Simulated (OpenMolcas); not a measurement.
# One shape, several levels: HS (SMILES [SH])

We compute a comparison of 3 runs (ROHF/pcseg-0, USVWN5/pcseg-0, ROMP2/pcseg-0) of HS. 

The calculation is run with OpenMolcas 26.06.

## Step 1: The molecule

The species is HS (2 atoms), meant as a doublet with charge 0. SMILES: `[SH]`. The coordinates come from a PBE0-D4/def2-TZVP relaxation.

Bond lengths: S1–H2 1.346 Å.

## Step 2: The energy at ROHF/pcseg-0 (run 1)

The input, step1.input:

```
* HS Hartree-Fock
>>> EXPORT MOLCAS_PRINT=2

&GATEWAY
  BASLIB=$CurrDir
  COORD
  2
  angstrom
  S        0.574560      -0.187810       0.295460
  H       -0.574560       0.187810      -0.295460
  BASIS=pcseg-0
  GROUP=NoSym

&SEWARD

&SCF
  UHF
  SPIN=2
  PRORBITALS=1 1

&RASSCF
  FILEORB=$Project.UnaOrb
  SPIN=2
  NACTEL=1 0 0
  INACTIVE=8
  RAS2=1
  OUTORBITALS=Canonical
  ORBLISTING=Nothing
```

The basis set pcseg-0 is read from a file made from the Basis Set Exchange's data (not shown).

On the command line:

```bash
$ export MOLCAS_MEM=1860
$ pymolcas step1.input > step1.log
```

The program printed:

```text
--- Start Module: gateway ---
[...]
--- Stop Module: gateway /rc=_RC_ALL_IS_WELL_ ---
[...]
      Basis functions           15
[...]
--- Start Module: scf ---
[...]
       Convergence after   9 Iterations
[...]
::    Total SCF energy                               -397.5728180120
[...]
      Total spin, S                                     0.5012799155
[...]
--- Stop Module: scf /rc=_RC_ALL_IS_WELL_ ---
--- Start Module: rasscf ---
[...]
      Number of active orbitals                  1
[...]
      Spin quantum number                      0.5
[...]
      Active orbitals                            1
[...]
      Number of CSFs                             1
[...]
      Number of root(s) required                 1
[...]
      Convergence after  6 iterations
[...]
      printout of CI-coefficients larger than  0.05 for root  1
      energy=    -397.572160
      conf/sym  1     Coeff  Weight
             1  u   1.00000 1.00000
      Natural orbitals and occupation numbers for root  1
      sym 1:   1.000000
      ************************************************************************************************************************
      *                                                    Final results                                                     *
[...]
::    RASSCF root number  1 Total energy:   -397.57216020
[...]
      Total electronic charge=   17.000000
      Total            charge=   -0.000000
[...]
      Dipole Moment (debye):
      Origin of the operator (angstrom)=    0.5394   -0.1763    0.2774
                   X= -1.3238E+00               Y=  4.3272E-01               Z= -6.8074E-01           Total=  1.5502E+00
      Quadrupole Moment (debye*angstrom):
[...]
--- Stop Module: rasscf /rc=_RC_ALL_IS_WELL_ ---
[...]
```

It took 2.4 s on 1 thread of Arm Neoverse V1, shared host; peak memory 0.37 GiB.

## Step 3: A single-point energy at USVWN5/pcseg-0 (run 2)

The input, run.inp:

```
* HS Kohn-Sham DFT
>>> EXPORT MOLCAS_PRINT=2
&GATEWAY
BASLIB=$CurrDir
COORD
2
angstrom
S        0.574560      -0.187810       0.295460
H       -0.574560       0.187810      -0.295460
BASIS=pcseg-0
GROUP=NoSym
&SEWARD
GRIDINPUT
Grid=UltraFine
End of Grid
&SCF
UHF
SPIN=2
KSDFT=SVWN5
THRESHOLDS=1e-10 1e-07 1e-07 1e-05
PRORBITALS=1 1
```

The basis set pcseg-0 is read from a file made from the Basis Set Exchange's data (not shown).

On the command line:

```bash
$ export MOLCAS_MEM=1860
$ pymolcas run.inp > run.log
```

The program printed:

```text
--- Start Module: gateway ---
[...]
--- Stop Module: gateway /rc=_RC_ALL_IS_WELL_ ---
--- Start Module: seward ---
[...]
      Basis functions           15
--- Stop Module: seward /rc=_RC_ALL_IS_WELL_ ---
--- Start Module: scf ---
[...]
       Convergence after  11 Iterations
[...]
::    Total KS-DFT energy                            -396.8808979534
[...]
      Total spin, S                                     0.5002570710
[...]
      Total electronic charge=   17.000000
      Total            charge=   -0.000000
[...]
      Dipole Moment (debye):
      Origin of the operator (angstrom)=    0.5394   -0.1763    0.2774
                   X= -1.3212E+00               Y=  4.3188E-01               Z= -6.7943E-01           Total=  1.5472E+00
      Quadrupole Moment (debye*angstrom):
[...]
--- Stop Module: scf /rc=_RC_ALL_IS_WELL_ ---
[...]
```

Wall time 3 s (1 thread of Arm Neoverse V1, shared host); peak memory 0.37 GiB.

## Step 4: The energy at ROMP2/pcseg-0 (run 3)

The input, run.input:

```
&GATEWAY
 BasLib=$CurrDir
 Coord
 2
 angstrom
 S        0.574560      -0.187810       0.295460
 H       -0.574560       0.187810      -0.295460
 Basis=pcseg-0
 Group=NoSym

&SEWARD

&SCF
 UHF
 Spin=2
 Thresholds=1e-10 1e-07 1e-07 1e-05
 PrOrbitals=1 1

&RASSCF
 FileOrb=$Project.UnaOrb
 Spin=2
 Nactel=1 0 0
 Inactive=8
 Ras2=1
 OutOrbitals=Canonical
 OrbListing=Nothing

&CASPT2
 IPEA=0.0
 Frozen=5
```

The basis set pcseg-0 is read from a file made from the Basis Set Exchange's data (not shown).

On the command line:

```bash
$ export MOLCAS_MEM=1860
$ pymolcas run.input > run.log
```

The program printed:

```text
--- Start Module: gateway ---
[...]
--- Stop Module: gateway /rc=_RC_ALL_IS_WELL_ ---
[...]
      Basis functions           15
[...]
       Convergence after  11 Iterations
[...]
::    Total SCF energy                               -397.5728180120
[...]
      Total spin, S                                     0.5012799072
[...]
--- Start Module: rasscf ---
[...]
      Number of active orbitals                  1
[...]
      Spin quantum number                      0.5
[...]
      Active orbitals                            1
[...]
      Number of CSFs                             1
[...]
      Number of root(s) required                 1
[...]
      Convergence after  5 iterations
[...]
      printout of CI-coefficients larger than  0.05 for root  1
      energy=    -397.572160
      conf/sym  1     Coeff  Weight
             1  u   1.00000 1.00000
      Natural orbitals and occupation numbers for root  1
      sym 1:   1.000000
      ************************************************************************************************************************
      *                                                    Final results                                                     *
[...]
::    RASSCF root number  1 Total energy:   -397.57216020
[...]
      Total electronic charge=   17.000000
      Total            charge=   -0.000000
[...]
      Dipole Moment (debye):
      Origin of the operator (angstrom)=    0.5394   -0.1763    0.2774
                   X= -1.3238E+00               Y=  4.3272E-01               Z= -6.8075E-01           Total=  1.5502E+00
      Quadrupole Moment (debye*angstrom):
[...]
--- Stop Module: rasscf /rc=_RC_ALL_IS_WELL_ ---
--- Start Module: caspt2 ---
[...]
 ###    WARNING: User changed nr of frozen orbitals.                         ###
 ###############################################################################
[...]
      E2 (Variational):          -0.0420654564
      Total energy:            -397.6142256543
[...]
      Reference weight:           0.98281
[...]
::    CASPT2 Root  1     Total energy:   -397.61422565
[...]
--- Stop Module: caspt2 /rc=_RC_ALL_IS_WELL_ ---
[...]
```

Wall time 2.6 s (1 thread of Arm Neoverse V1, shared host); peak memory 0.37 GiB.

## Step 5: Overview of the runs

| run | level | integration grid | SCF convergence threshold | frozen core orbitals | energy (Eh) | dipole moment (D) | wall time |
| --- | --- | --- | --- | --- | --- | --- | --- |
| 1 | ROHF/pcseg-0 | – | – | – | -397.572160 | 1.55 | 2.4 s |
| 2 | USVWN5/pcseg-0 | UltraFine | 1e-10 | – | -396.880898 | 1.55 | 3 s |
| 3 | ROMP2/pcseg-0 | – | 1e-10 | 5 | -397.614226 | – | 2.6 s |

## Step 6: What came out

| quantity | value |
| --- | --- |
| run 3: total energy | -397.61423 Eh |

All runs together took 8 s, the longest 3 s.
